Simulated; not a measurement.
How the elastic constant C11 of zinc-blende CdSe moves with the method

No measured value is used here.

| level (code) | value (GPa) | cell (Å³/atom) |
|---|---|---|
| LDA | [?] | 27.10 |
| PBE | [?] | 29.73 |
| PBEsol | 63.8 | 28.12 |
| r²SCAN | 63.0 | 28.84 |
| B3LYP (VWN-RPA form) | 58.5 | 30.34 |
| HSE06 | 63.2 | 28.99 |
| Hartree–Fock | 62.0 | 31.25 |

Problem. What belongs in the gaps?

Solution. 
- LDA, value (GPa): 70.4
- PBE, value (GPa): 56.5

Each level is taken at its own relaxed cell. Cutoffs and k meshes differ between the levels. The program's density-functional and Hartree–Fock values are scalar-relativistic unless marked +SOC, with PAW data made under PBE.
